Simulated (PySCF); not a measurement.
**One shape, several levels: doublet H3NO+**

Wanted: a comparison of 6 runs (U-revPBE/def2-TZVPP, UBLYP/def2-TZVPP, UCAM-B3LYP/def2-TZVPP, UM06-2X/def2-TZVPP, UTPSS/def2-TZVPP, UCCSD(T)/def2-TZVPP) of doublet H3NO+. Input form: a Python script.

Program for the calculation: PySCF 2.14.0.

1 further run of the same task is left out (set aside as unsound or not needed).

## Step 1: The system as given

H3NO+: 5 atoms, total charge +1, spin state doublet. SMILES of the parent species: `NO`. Geometry: relaxed at PBE0-D4/def2-TZVP. This is one conformer, not always the lowest. That shape belongs to the parent species and isn't relaxed for this state.

Bond lengths: N1–O2 1.422 Å, N1–H3 1.016 Å, N1–H4 1.016 Å, O2–H5 0.960 Å. Angles: N1–O2–H5 102.8°, O2–N1–H3 104.5°, O2–N1–H4 104.5°, H3–N1–H4 106.0°.

## Step 2: A single-point energy at U-revPBE/def2-TZVPP (run 1)

The input, input.py:

```python
from pyscf import gto, dft

mol = gto.M(
    atom='''
N     -0.312032    -0.682739    -0.606923
O      0.688730     1.258633     0.960094
H     -0.307440    -2.248812     0.504122
H     -2.157406    -0.207568    -0.843215
H      2.088166     1.880466    -0.014060
''',
    verbose=3,
    spin=1,
    max_memory=1860,
    basis='def2-tzvpp',
    charge=1,
    unit='bohr',
)

myscf = dft.UKS(mol)
myscf.xc = 'revpbe'
myscf.grids.level = 5
myscf.conv_tol = 1e-10
myscf.kernel()
if not myscf.converged:
    myscf = myscf.newton().run(myscf.mo_coeff, myscf.mo_occ)

energy = myscf.e_tot
print('E(%s) = %.9f' % ('REVPBE', energy))
```

Run with:

```
$ OMP_NUM_THREADS=1 python input.py
```

Log:

```text
WARN: HOMO -0.292712180002098 >= LUMO -0.292712180002106

converged SCF energy = -131.362246492414  <S^2> = 0.7526243  2S+1 = 2.0026226
E(REVPBE) = -131.362246492
```

Run time: 18 s. Hardware: 1 thread of Arm Neoverse V2, shared host; peak memory 0.52 GiB.

## Step 3: A single-point energy at UBLYP/def2-TZVPP (run 2)

The input, input.py:

```python
from pyscf import gto, dft

mol = gto.Mole()
mol.atom = '''
N     -0.312032    -0.682739    -0.606923
O      0.688730     1.258633     0.960094
H     -0.307440    -2.248812     0.504122
H     -2.157406    -0.207568    -0.843215
H      2.088166     1.880466    -0.014060
'''
mol.spin = 1
mol.basis = 'def2-tzvpp'
mol.charge = 1
mol.unit = 'bohr'
mol.max_memory = 1860
mol.verbose = 4
mol.build()

ks = dft.UKS(mol)
ks.xc = 'blyp'
ks.conv_tol = 1e-10
ks.grids.level = 5
ks.kernel()
if not ks.converged:
    ks = ks.newton().run(ks.mo_coeff, ks.mo_occ)

etot = ks.e_tot
print('E(%s) = %.9f' % ('BLYP', etot))
```

Run with:

```
$ OMP_NUM_THREADS=1 python input.py
```

Log:

```text
PySCF version 2.14.0

[INPUT] num. atoms = 5
[INPUT] num. electrons = 17
[INPUT] charge = 1
[INPUT] spin (= nelec alpha-beta = 2S) = 1
[INPUT] symmetry False subgroup None
[INPUT] Mole.unit = bohr
[INPUT] Symbol           X                Y                Z      unit          X                Y                Z       unit  Magmom
[INPUT]  1 N     -0.165120223478  -0.361289919806  -0.321169820383 AA   -0.312032000000  -0.682739000000  -0.606923000000 Bohr   0.0
[INPUT]  2 O      0.364460220477   0.666039900512   0.508059865141 AA    0.688730000000   1.258633000000   0.960094000000 Bohr   0.0
[INPUT]  3 H     -0.162690241725  -1.190020062043   0.266769873923 AA   -0.307440000000  -2.248812000000   0.504122000000 Bohr   0.0
[INPUT]  4 H     -1.141650089902  -0.109840255316  -0.446210161906 AA   -2.157406000000  -0.207568000000  -0.843215000000 Bohr   0.0
[INPUT]  5 H      1.105009859818   0.995099753110  -0.007440231586 AA    2.088166000000   1.880466000000  -0.014060000000 Bohr   0.0

[... 88 lines left out ...]
converged SCF energy = -131.371518594597  <S^2> = 0.75239014  2S+1 = 2.0023887
E(BLYP) = -131.371518595
```

It took 18 s on 1 thread of Arm Neoverse V2, shared host; peak memory 0.52 GiB.

Runs 3 to 5 aren't shown in full; the table further down has their settings and results.

## Step 4: A single-point energy at UCCSD(T)/def2-TZVPP (run 6)

The input, run.py:

```python
from pyscf import gto, cc

mol = gto.M(
    atom='''
N     -0.312032    -0.682739    -0.606923
O      0.688730     1.258633     0.960094
H     -0.307440    -2.248812     0.504122
H     -2.157406    -0.207568    -0.843215
H      2.088166     1.880466    -0.014060
''',
    basis='def2-tzvpp',
    charge=1,
    max_memory=1860,
    unit='bohr',
    verbose=4,
    spin=1,
)

myscf = mol.UHF()
myscf.conv_tol = 1e-10
myscf.kernel()
if not myscf.converged:
    myscf = myscf.newton().run(myscf.mo_coeff, myscf.mo_occ)

mycc = cc.CCSD(myscf, frozen=2)
mycc.kernel()
e_t = mycc.ccsd_t()
energy = mycc.e_tot + e_t
print('E = %.10f Eh' % energy)
```

Run with:

```
$ OMP_NUM_THREADS=1 python run.py
```

Log:

```text
PySCF version 2.14.0

[INPUT] num. atoms = 5
[INPUT] num. electrons = 17
[INPUT] charge = 1
[INPUT] spin (= nelec alpha-beta = 2S) = 1
[INPUT] symmetry False subgroup None
[INPUT] Mole.unit = bohr
[INPUT] Symbol           X                Y                Z      unit          X                Y                Z       unit  Magmom
[INPUT]  1 N     -0.165120223478  -0.361289919806  -0.321169820383 AA   -0.312032000000  -0.682739000000  -0.606923000000 Bohr   0.0
[INPUT]  2 O      0.364460220477   0.666039900512   0.508059865141 AA    0.688730000000   1.258633000000   0.960094000000 Bohr   0.0
[INPUT]  3 H     -0.162690241725  -1.190020062043   0.266769873923 AA   -0.307440000000  -2.248812000000   0.504122000000 Bohr   0.0
[INPUT]  4 H     -1.141650089902  -0.109840255316  -0.446210161906 AA   -2.157406000000  -0.207568000000  -0.843215000000 Bohr   0.0
[INPUT]  5 H      1.105009859818   0.995099753110  -0.007440231586 AA    2.088166000000   1.880466000000  -0.014060000000 Bohr   0.0

[... 92 lines left out ...]
converged SCF energy = -130.7032752987  <S^2> = 0.7615913  2S+1 = 2.0115579
[... 12 lines left out ...]
Init t2, MP2 energy = -0.41649004895578
[... 20 lines left out ...]
UCCSD converged
[... 2 lines left out ...]
E = -131.1561795850 Eh
```

Wall time 3 min (1 thread of Arm Neoverse V2, shared host); peak memory 4.9 GiB.

## Step 5: The series

| run | level | integration grid | frozen core orbitals | energy (Eh) | HOMO energy (eV) | LUMO energy (eV) | ⟨S²⟩ | wall time |
| --- | --- | --- | --- | --- | --- | --- | --- | --- |
| 1 | U-revPBE/def2-TZVPP | 5 | – | -131.362246 | -15.37 | -14.76 | 0.753 | 18 s |
| 2 | UBLYP/def2-TZVPP | 5 | – | -131.371519 | -15.39 | -14.85 | 0.752 | 18 s |
| 3 | UCAM-B3LYP/def2-TZVPP | 5 | – | -131.339829 | -18.88 | -12.24 | 0.754 | 28 s |
| 4 | UM06-2X/def2-TZVPP | 5 | – | -131.325406 | -19.18 | -12.14 | 0.755 | 59 s |
| 5 | UTPSS/def2-TZVPP | 5 | – | -131.413324 | -15.56 | -14.56 | 0.753 | 50 s |
| 6 | UCCSD(T)/def2-TZVPP | – | 2 | -131.156180 | -22.11 | -7.50 | 0.762 | 3 min |

## Step 6: Outcome

| quantity | value |
| --- | --- |
| run 6: total energy | -131.15618 Eh |
| run 6: HOMO energy (Hartree–Fock orbitals) (highest over α and β) | -22.11 eV |
| run 6: LUMO energy (Hartree–Fock orbitals) (lowest over α and β) | -7.50 eV |
| run 6: correlation energy (2 core orbitals frozen) | -452.9 mEh |
| run 6: (T) correction | -15.85 mEh |
| run 6: ⟨S²⟩ of the reference determinant | 0.762 |
| run 6: T1 diagnostic | 0.025 |

In words: Totals of different functionals can't be ranked against each other. All runs together took 5.9 min, the longest 3 min.
